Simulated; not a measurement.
Input:

Input:
```yaml
crystal:
  periodic: [false, false, false]
  atoms:
    - {symbol: S, position_ang: [-0.00745418, 0.00930076, 1.18886061]}
    - {symbol: C, position_ang: [-0.00314603, 1.23475990, -0.01554078]}
    - {symbol: C, position_ang: [0.00321953, -1.23485160, 0.00381953]}
    - {symbol: C, position_ang: [0.00610781, 0.70120956, -1.27203811]}
    - {symbol: C, position_ang: [0.00977370, -0.72102529, -1.26088861]}
    - {symbol: H, position_ang: [-0.00764255, 2.27441778, 0.26701165]}
    - {symbol: H, position_ang: [0.00407084, -2.26996127, 0.30263693]}
    - {symbol: H, position_ang: [0.01016329, 1.29868792, -2.17207880]}
    - {symbol: H, position_ang: [0.01694535, -1.33251200, -2.15145173]}
basis:
  gaussian:
    orbitals: def2-TZVPD
hamiltonian:
  xc: {name: B2PLYP}
total_charge: 1
magnetization: {spin_polarized: true, initial_magnetization: 1}
correlation: {electrons: outside_noble_gas}
```

**Question.** Predict the final energy.

**Answer.** -552.48340 Eh (B2PLYP/def2-TZVPD). The basis has 230 functions.
